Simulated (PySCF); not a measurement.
Structure problem from calculated spectra and properties.

Formula: C4H11P2; charge +1.

| Property | Result |
| --- | --- |
| UV, strongest line | among the 8 lowest singlet transitions: S5 at 6.55 eV (189 nm, f = 0.139) [TDDFT B3LYP/def2-SVPD] |
| Rotational structure | rotational constants A, B, C: 3.244, 1.361, 1.219 GHz [GFN2-xTB] |
| 13C NMR | chemical shifts (computed TMS as zero) by class: 158.3 (1 C), 124.0 (1 C), 22.5 (1 C), 4.8 (1 C) ppm [GIAO PBE0/pcSseg-1] |
| UV, first state | lowest singlet excitation: 5.12 eV (242 nm, f = 0.003) [TDDFT B3LYP/def2-SVPD] |
| NMR, other nuclei | isotropic shieldings of nuclei other than C and H, by class: 359 (1 P), 509 (1 P) ppm [GIAO PBE0/pcSseg-1] |
| 1H NMR | chemical shifts (computed TMS as zero) by class: 7.35 (1 H), 6.77 (1 H), 5.87 (2 H), 3.62 (2 H), 2.54 (2 H), 2.44 (3 H) ppm [GIAO PBE0/pcSseg-1] |
| Polarisability | 91.3 au [B3LYP/def2-SVPD] |
| Triplet | lowest triplet excitation (Tamm–Dancoff): 4.16 eV [TDA B3LYP/def2-SVPD] |

The electronic properties come from PySCF, for the isolated species, density fitting. Levels stand in brackets. The structure is a single GFN2-xTB conformer in the gas phase; no vibrational or solvent corrections. GFN2-xTB frequencies show an imaginary mode (27i cm⁻¹), so this geometry is no minimum at that level. Each NMR value is the plain mean over a class of atoms that symmetry, rotation or inversion makes alike.

Question: Give a SMILES that accounts for the data.

Answer: Numbering: `[CH2:1]=[C:2]([CH3:3])[PH2+:4][CH2:5][PH2:6]`. 4 carbons fall into 4 classes; from least to most shielded: terminal =CH2 carbon [C1] (158.3 ppm), fully substituted alkene carbon [C2] (124.0 ppm), allylic carbon [C3] (22.5 ppm), sp3 carbon bound to phosphorus [C5] (4.8 ppm). Hydrogen classes from least to most shielded: 1 H on a terminal =CH2 carbon, C1 (7.35 ppm), 1 H on a terminal =CH2 carbon, C1 (6.77 ppm), 2 H on a phosphonium phosphorus, P4 (5.87 ppm, a mean of values up to 0.9 ppm apart in this geometry), 2 H on a phosphine phosphorus, P6 (3.62 ppm, a mean of values up to 0.7 ppm apart in this geometry), 2 H on an sp3 carbon bound to phosphorus, C5 (2.54 ppm, a mean of values up to 0.8 ppm apart in this geometry), 3 H on an allylic carbon, C3 (2.44 ppm, a mean of values up to 0.7 ppm apart in this geometry). The other shieldings belong to: 359 ppm, phosphonium phosphorus [P4]; 509 ppm, phosphine phosphorus [P6]. S1 is mainly HOMO→LUMO (weight 0.98); the largest Löwdin shares of the orbital it empties are 0.63 on the phosphine phosphorus, 0.11 on the sp3 carbon bound to phosphorus, 0.08 on a P–H hydrogen and 0.07 on a P–H hydrogen, of the orbital it fills 0.33 on the terminal =CH2 carbon, 0.21 on the fully substituted alkene carbon, 0.16 on the phosphonium phosphorus and 0.06 on the sp3 carbon bound to phosphorus. The optimised geometry has point group C1 and is an asymmetric top. Structure: `C=C(C)[PH2+]CP`. Computed isomers that give other values at the same levels: `C=CC[P@H+](C)P` (13C chemical shifts (computed TMS as zero) by class: 142.2 (1 C), 128.0 (1 C), 33.0 (1 C), 5.2 (1 C) ppm); `C=C[P@@H+](P)CC` (13C chemical shifts (computed TMS as zero) by class: 155.5 (1 C), 125.6 (1 C), 22.3 (1 C), 11.5 (1 C) ppm); `C1C[PH2+]CCP1` (13C chemical shifts (computed TMS as zero) by class: 20.0 (2 C), 19.1 (2 C) ppm). The assignments are read from this structure; whether some other isomer fits the data as well wasn't checked.

Conformer computed: `[CH2:1]=[C:2]([CH3:3])[PH2+:4][CH2:5][PH2:6]`: C1–C2–P4–C5 105°, C2–P4–C5–P6 -63°, H–P6–C5–P4 178°, H–P6–C5–P4 -88°.

Wall times with 17 atoms in the input: TDDFT B3LYP/def2-SVPD, 32 s; PBE0/pcSseg-1 NMR shielding (4 runs), 23 to 60 s each. They ran on one thread of Arm Neoverse N1 or Arm Neoverse V1 (where recorded). Each time covers all that its run computed. Some hosts were shared, so the times are rough.
